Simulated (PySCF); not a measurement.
Predicted microwave data (PBE0-D3(BJ)/def2-SVP geometry optimisation, gas phase (PySCF)) for one isomer of [C4H5O]+:

| Quantity | Value |
| --- | --- |
| Rotational constants | A = 14096, B = 2936, C = 2683 MHz |
| Dipole components (about the centre of mass) | \|μa\| = 0.30 D, \|μb\| = 1.78 D, \|μc\| = 0.72 D |
| Inertial defect | -19.67 u·Å² |
| κ | -0.96 |

Question: Which structure is it? (One computed conformer of each.)
A. `[CH3:1][O:2][c:3]1[cH:4][cH+:5]1` (charge +1) with C1–O2–C3–C4 -1°
B. `[CH2:1]=[CH:2][CH2:3][C:4]#[O+:5]` (charge +1) with C1–C2–C3–C4 98°

Answer: B. It is C=CCC#[O+], a near-prolate asymmetric top, point group C1. The candidates at the same level (rigid rotor, commonest isotopes):

```tsv
SMILES	A (MHz)	B (MHz)	C (MHz)	μa (D)	μb (D)	μc (D)	Δ (u·Å²)	point group	rotor
C=CCC#[O+]	14096	2936	2683	0.30	1.78	0.72	-19.67	C1	near-prolate asymmetric top
COc1c[cH+]1	18955	3610	3094	1.85	1.72	0.04	-3.28	near Cs	near-prolate asymmetric top
```

`COc1c[cH+]1` has A 34 % too high. No structure here is proved a minimum.

Time and hardware: of two timed runs behind this (PBE0-D3(BJ)/def2-SVP geometry optimisation; inputs of 10 atoms), the shorter needed 24 s of wall time and the longer 28 s, on one thread of Intel Xeon Platinum 8259CL (where recorded). Some hosts were shared with other jobs, which can slow a run.
